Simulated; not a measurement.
Born–Oppenheimer molecular dynamics of BH6N (8 atoms, charge 0, multiplicity 1). It starts at the highest image of a converged band. Of that band: Neighbouring images differ by up to 1.2 eV, so the band resolves the path poorly. A vibrational analysis at the climbing image gives one clearly imaginary mode, 1290i cm⁻¹: a first-order saddle point.

These are results of RKS PBE0-D4/def2-SVP, not measurements.

```
ensemble                      : NVE (velocity Verlet)
time step                     : 0.5 fs
steps asked                   : 200
starting velocities drawn for : 100 K
seed                          : 8909
```

First frame:

```xyz
8
Properties=species:S:1:pos:R:3
B -0.250 -0.614 -0.016
H 0.861 -0.921 -0.774
H -1.154 -0.848 -0.786
H -0.100 -1.324 0.954
H 0.865 0.037 -0.518
N 0.049 0.907 0.216
H -0.566 1.573 -0.234
H 0.294 1.189 1.157
```

(1) How far do the bonds stretch over the last three quarters of this one trajectory? (Pairs bonded in most of those frames.)

## Answers

(1) 
| bond | mean (Å) | spread (Å) | shortest | longest |
| --- | --- | --- | --- | --- |
| B1–H3 | 1.214 | 0.018 | 1.18 | 1.25 |
| B1–H4 | 1.214 | 0.009 | 1.20 | 1.23 |
| B1–N6 | 1.393 | 0.029 | 1.33 | 1.45 |
| H2–H5 | 0.763 | 0.017 | 0.74 | 0.79 |
| N6–H7 | 1.016 | 0.013 | 0.99 | 1.04 |
| N6–H8 | 1.016 | 0.011 | 1.00 | 1.03 |

Mean temperature of the second half: 1666 K. The conserved energy stayed within 0.081 meV per atom of its start (net change -0.015 meV per atom), so the integration is sound. The system heated up, since it started high on the potential surface and ran downhill. A run of 0.1 ps of so small a system gives no equilibrium averages. The orbitals stay closed-shell, which can raise the energy where a bond breaks towards radicals; this wasn't checked here.

The run took 2.7 min on 1 thread of Arm Neoverse V2, on a shared host, peak memory 0.1 GiB.
